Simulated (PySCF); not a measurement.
A molecule has these computed properties:

* **orbital gap (PBE/def2-TZVPD, PySCF; gas phase, geometry PBE-D3(BJ)/def2-TZVPD)**: 1.33 eV
* **highest occupied level (B3LYP/def2-TZVPD, PySCF; gas phase, geometry B3LYP-D3(BJ)/def2-TZVPD)**: -3.56 eV
* **highest occupied level (B3LYP/def2-TZVPD, PySCF; gas phase, geometry PBE-D3(BJ)/def2-TZVPD)**: -3.55 eV
* **orbital gap (r2SCAN/def2-TZVPD, PySCF; gas phase, geometry PBE-D3(BJ)/def2-TZVPD)**: 1.50 eV
* **dipole moment (B3LYP/def2-TZVPD, PySCF; gas phase, geometry PBE-D3(BJ)/def2-TZVPD)**: 0.00 D
* **highest occupied level (ωB97X/def2-TZVPD, PySCF; gas phase, geometry B3LYP-D3(BJ)/def2-TZVPD)**: -5.00 eV
* **orbital gap (B3LYP/def2-TZVPD, PySCF; gas phase, geometry PBE-D3(BJ)/def2-TZVPD)**: 2.02 eV
* **mean static polarisability (B3LYP/def2-TZVPD, PySCF; gas phase, geometry PBE-D3(BJ)/def2-TZVPD)**: 229 bohr³
* **highest occupied level (PBE/def2-TZVPD, PySCF; gas phase, geometry PBE-D3(BJ)/def2-TZVPD)**: -3.14 eV

Q: To which candidate do these values belong?
(A) Na2 (SMILES [Na][Na])
(B) FNa (SMILES [F][Na])
(C) HNaO (SMILES [OH][Na])
(D) ClNa (SMILES [Na][Cl])

A: A, Na2 (SMILES [Na][Na]). The others differ: FNa (SMILES [F][Na]) has dipole moment 8.02 D (B3LYP/def2-TZVPD, PySCF; gas phase, geometry B3LYP-D3(BJ)/def2-TZVPD) and mean static polarisability 14.1 bohr³ (B3LYP/def2-TZVPD, PySCF; gas phase, geometry B3LYP-D3(BJ)/def2-TZVPD); ClNa (SMILES [Na][Cl]) has orbital gap 3.98 eV (r2SCAN/def2-TZVPD, PySCF) and orbital gap 3.00 eV (PBE/def2-TZVPD, PySCF); HNaO (SMILES [OH][Na]) has dipole moment 6.63 D (B3LYP/def2-TZVPD, PySCF; gas phase, geometry ωB97X-D3(BJ)/def2-TZVPD) and mean static polarisability 22.2 bohr³ (B3LYP/def2-TZVPD, PySCF; gas phase, geometry ωB97X-D3(BJ)/def2-TZVPD).
